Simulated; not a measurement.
System: CH2N (charge 0, doublet). It need not be the lowest isomer of its formula. SMILES: [CH2][N]
Geometry from a B3LYP-D3(BJ)/def2-TZVP optimisation:
```
C
N 1 1.2376
H 1 1.0983 2 121.58
H 1 1.0983 3 116.84 2 -180.00
```
Charge 0, spin multiplicity 2.

Wanted: vertical electron affinity (to the singlet state of charge -1; a negative value means that the extra electron is unbound and the number depends on the basis; each state is the SCF solution reached for its spin; the UHF <S^2> is 0.93 for the doublet (pure: 0.75)), in eV. Correlated levels leave the core frozen unless marked. UHF or UKS for open shells. Spin-orbit coupling is left out. No relativistic terms. Anions need diffuse functions: aug- sets have them; def2-D sets add few. Basis-set limits of correlation are two-point, X^-3; Hartree-Fock from the larger set.

```
level                                 program  vertical electron affinity (eV)
------------------------------------  -------  -------------------------------
r2SCAN/def2-TZVPD                     unnamed                             0.11
CAM-B3LYP/def2-TZVPD                  unnamed                                …
SCS-MP2/def2-SVPD                     unnamed                             0.29
SCS-MP2/aug-cc-pVTZ                   unnamed                             0.70
SCS-MP2/def2-QZVPPD                   unnamed                             0.71
CCSD/def2-SVPD                        unnamed                            -0.17
CCSD/def2-TZVPPD                      unnamed                                …
CCSD/def2-QZVPPD                      unnamed                             0.15
CCSD(T)/CBS(def2-TZVPPD,def2-QZVPPD)  unnamed                                …
```

### Question
Some entries are withheld; supply them.

### Answer

- CAM-B3LYP/def2-TZVPD, vertical electron affinity (eV): 0.26
- CCSD/def2-TZVPPD, vertical electron affinity (eV): 0.06
- CCSD(T)/CBS(def2-TZVPPD,def2-QZVPPD), vertical electron affinity (eV): 0.32
